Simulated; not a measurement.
# One elementary step

Start structure (CH7AlS, singlet), relaxed at PBE0-D4/def2-TZVP:

| atom | x (Å) | y (Å) | z (Å) |
| --- | --- | --- | --- |
| Al1 | -0.9423 | 0.1661 | -0.5150 |
| C2 | 0.9435 | 0.6134 | -0.8585 |
| H3 | -1.5998 | -1.0667 | -1.2936 |
| H4 | -1.9147 | 1.3001 | 0.0569 |
| H5 | 0.2643 | -1.8803 | 1.3918 |
| S6 | -0.7647 | -1.0732 | 1.7030 |
| H7 | 1.0367 | 1.1692 | -1.7982 |
| H8 | 1.5744 | -0.2756 | -0.9571 |
| H9 | 1.3732 | 1.2476 | -0.0766 |
| H10 | 0.0292 | -0.2005 | 2.3472 |

The step: CH₅Al ([CH3][AlH2]) + H₂S → AlH₃S ([AlH2][SH]) + CH₄; bonds formed: C2–H5; dative contacts that become bonds: Al1–S6; bonds broken: Al1–C2, H5–S6. Program: an electronic-structure code. Basis: def2-TZVPP and def2-QZVPP. Cores are frozen in the correlated methods. Extrapolation: Hartree–Fock as exp(−7.88 √X), correlation as X^−2.97. Energies below are by CCSD(T) at an estimated basis limit (MP2 extrapolated from triple and quadruple zeta, plus CCSD(T) − MP2 in triple zeta).

Task: What are the electronic barrier and the energy of the step, from the start structure to the end structure? (To be estimated.)

Result: By the calculation: Barrier 18.04 kcal/mol; step energy -20.48 kcal/mol (downhill); reverse barrier, their difference, 38.52 kcal/mol. Barrier and step energy count from the start structure, the reverse barrier from the end structure.

The saddle point: One imaginary mode of 1005i cm⁻¹.
```
  pair  start (Å)  saddle (Å)  end (Å)
Al1–S6       2.55        2.42     2.19
 C2–H5       3.43        1.57     1.10
Al1–C2       1.97        2.09     3.00
 H5–S6       1.34        1.58     3.08
```

Zero-point energy (harmonic, PBE0-D4): ZPE is 41.97 kcal/mol at the start and 40.73 kcal/mol at the saddle, so the barrier goes from 18.04 to 16.80 kcal/mol.

First-order rate constant out of the start structure at 298 K by transition-state theory, with harmonic vibrational free energies alone and no tunnelling: ΔA‡ = 17.71 kcal/mol, so k = (kB T/h) exp(−ΔA‡/kB T) ≈ 10^0 s⁻¹ (an order of magnitude at best: rotation, the number of equivalent paths and anharmonicity are left out).

The T1 diagnostic stays at or below 0.011. The end structure is not quite a true minimum (one mode of 60i cm⁻¹).

Exchanges of this kind with a chalcogen hydride build sulfide and selenide films.

Labels in which every atom is bracketed show which atoms are joined, not bond orders.

For scale, one of the runs: CCSD(T)/def2-TZVPP, 213 basis functions, launched by `dft run in.yaml --threads 2 --pin off --events-out ev --progress --plain --max-ram 4352MiB`. Time: 18 s of wall clock on 2 CPU threads of an AMD EPYC 9R45; the host was shared. Peak host memory: 2.8 GiB.
